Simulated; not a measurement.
`S=COC=S`. Charge 0, multiplicity 1.

Cartesian coordinates in Å:
```
S 2.151 1.615 -0.053
C 0.736 0.893 0.105
O 0.512 -0.381 -0.289
C -0.723 -0.903 -0.112
S -1.107 -2.393 -0.537
H -0.148 1.368 0.538
H -1.422 -0.200 0.349
```

Problem. List the harmonic frequencies (cm⁻¹, unscaled) at PBE0-D4/def2-TZVP. (Best estimate.)

Solution. The program gave: 109, 173, 186, 402, 512, 900, 927, 1049, 1073, 1200, 1232, 1363, 1451, 3093, 3102.

Problem. Is this a minimum?

Solution. Yes, all 15 modes are real.

Problem. Give the ideal-gas thermochemistry at 298.15 K and 1 bar (rigid rotor, harmonic oscillator; point group C2v, symmetry number 2).

Solution. Zero-point energy 100.3 kJ/mol; H(298) − E = 117.2 kJ/mol; entropy 314.2 J/(mol·K), of which translation 167.0, rotation 105.0, vibration 42.1; G(298) − E = 23.5 kJ/mol.

Wall-clock times of runs on this molecule (7 atoms): PBE0-D4/def2-TZVP relaxation, 29 s; PBE0-D4/def2-TZVP vibrational analysis, 2.4 min. They ran on 2 threads of AMD EPYC 7B13. The hosts were shared, so the times are rough. The program was a development build.
